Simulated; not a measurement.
# What a trial cell of BIr relaxes into

Level of theory: DFT PBE, scalar-relativistic, plane waves, PAW. Cutoff 420 eV, Γ-centred k mesh, Gaussian smearing, no spin polarisation in the final step.

The start puts BIr on the FeSi (B20) structure type (P2_13, No. 198), with B in place of Fe, Ir in place of Si, at a guessed volume.

```
B Ir
1.0
     4.36754    0.00000    0.00000
     0.00000    4.36754    0.00000
     0.00000    0.00000    4.36754
B Ir
4 4
Direct
  0.13400 0.13400 0.13400
  0.36600 0.86600 0.63400
  0.63400 0.36600 0.86600
  0.86600 0.63400 0.36600
  0.84450 0.84450 0.84450
  0.65550 0.15550 0.34450
  0.34450 0.65550 0.15550
  0.15550 0.34450 0.65550
```

Cell and atoms relax at zero pressure; the relaxation can't lower the symmetry of the start. After a coarse first stage the cell is made exact in the group found at 0.06 Å.

Formation energies are uncorrected and refer to the elements' standard structures at the same level.

Q: What does it relax into?

A: It keeps P2_13 (No. 198). The result has the FeSi (B20) structure. Conventional cell: a = 4.479 Å. B is coordinated by 4 Ir at 2.10–2.17 Å; Ir is coordinated by 4 B at 2.10–2.17 Å.

```
B Ir
1.0
     4.47932    0.00000    0.00000
     0.00000    4.47932    0.00000
     0.00000    0.00000    4.47932
B Ir
4 4
Direct
  0.17586 0.17586 0.17586
  0.32414 0.82414 0.67586
  0.67586 0.32414 0.82414
  0.82414 0.67586 0.32414
  0.90578 0.90578 0.90578
  0.59422 0.09422 0.40578
  0.40578 0.59422 0.09422
  0.09422 0.40578 0.59422
```

Q: What are its volume, energy, density and gap?

A: The volume per atom is 11.23 Å³, the density is 15.00 g/cm³ and the energy over the elements is -0.074 eV/atom. The gap on the 8×8×8 mesh is 0.17 eV.

The final run used a 8×8×8 mesh on its 8-atom cell and 0.01 eV smearing. Spin–orbit coupling is left out. A structure relaxed within its symmetry needn't be a true minimum.

Cost: 3 runs of about 1.3 core-minutes in all, on Intel Xeon Platinum 8488C (Sapphire Rapids) (shared hosts).